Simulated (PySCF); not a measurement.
One of the candidates below gave these computed data.

All candidates are C5H10S.

* UV, first state: lowest singlet excitation: 2.55 eV (487 nm, f = 0.000) [TDDFT CAM-B3LYP/def2-SVPD]
* Rotational structure: rotational constants A, B, C: 5.088, 1.461, 1.231 GHz [PBE0-D3(BJ)/def2-SVP]
* UV, strongest line: among the 6 lowest singlet transitions: S2 at 5.71 eV (217 nm, f = 0.287) [TDDFT CAM-B3LYP/def2-SVPD]
* Dipole: 3.07 D [CAM-B3LYP/def2-SVPD]
* Polarisability: 84.6 au [CAM-B3LYP/def2-SVPD]

Gas-phase values; electronic properties from PySCF, density fitting. Levels stand in brackets. Isolated species at its PBE0-D3(BJ)/def2-SVP geometry (one conformer only).

**Question.** Which candidate is it?
A. `CCCC(C)=S`
B. `CCSC1CC1`
C. `C[C@@H]1CCCS1`
D. `CCC1CSC1`

**Answer.** A. It is `CCCC(C)=S`. Numbering: `[CH3:1][CH2:2][CH2:3][C:4]([CH3:5])=[S:6]`. Its formula, C5H10S, gives 1 degree of unsaturation: 0 rings and 1 π bond in the structure found. S1 is mainly HOMO→LUMO (weight 0.99); the largest Löwdin shares of the orbital it empties are 0.76 on the thiocarbonyl sulfur, 0.11 on the thiocarbonyl carbon, 0.04 on a chain CH2 carbon and 0.04 on a methyl carbon, of the orbital it fills 0.41 on the thiocarbonyl sulfur, 0.38 on the thiocarbonyl carbon, 0.05 on a methyl carbon and 0.04 on a chain CH2 carbon. The optimised geometry has point group C1 and is an asymmetric top.

The others, at the same levels:
- `C[C@@H]1CCCS1` fails: its computed lowest singlet excitation is 5.17 eV (240 nm, f = 0.000) (against 2.55 eV), static isotropic polarisability is 78.8 au (against 84.6 au) and rotational constant A is 4.212 GHz (against 5.088 GHz).
- `CCSC1CC1` fails: its computed lowest singlet excitation is 5.63 eV (220 nm, f = 0.002) (against 2.55 eV), strongest line among the 6 lowest singlet transitions is S2 at 6.40 eV (194 nm, f = 0.051) (against S2 at 5.71 eV) and static isotropic polarisability is 80.4 au (against 84.6 au).
- `CCC1CSC1` fails: its computed lowest singlet excitation is 4.65 eV (267 nm, f = 0.000) (against 2.55 eV), strongest line among the 6 lowest singlet transitions is S4 at 6.57 eV (189 nm, f = 0.046) (against S2 at 5.71 eV) and static isotropic polarisability is 79.1 au (against 84.6 au).

Each candidate is one conformer, not necessarily the lowest. Dipoles, sizes and rotational constants follow the conformer. The torsions of the flexible species, by atom-mapped SMILES:
- `[CH3:1][CH2:2][CH2:3][C:4]([CH3:5])=[S:6]`: C1–C2–C3–C4 -177°, C2–C3–C4–C5 -75°
- `[CH3:1][CH2:2][S:3][CH:4]1[CH2:5][CH2:6]1`: C1–C2–S3–C4 68°, C2–S3–C4–C5 71°
- `[CH3:1][CH2:2][CH:3]1[CH2:4][S:5][CH2:6]1`: C1–C2–C3–C4 -177°

The conformers of `C[C@@H]1CCCS1` aren't listed.

Wall time of the runs with 16 atoms in the input: PBE0-D3(BJ)/def2-SVP geometry optimisation (2 runs), 45 to 46 s each; TDDFT CAM-B3LYP/def2-SVPD (4 runs), 35 to 94 s each. They ran on one thread of Intel Xeon 6975P-C or Intel Xeon Platinum 8559C (where recorded). The times give a sense of scale, and aren't a controlled comparison. Some hosts were shared, so the times are rough.
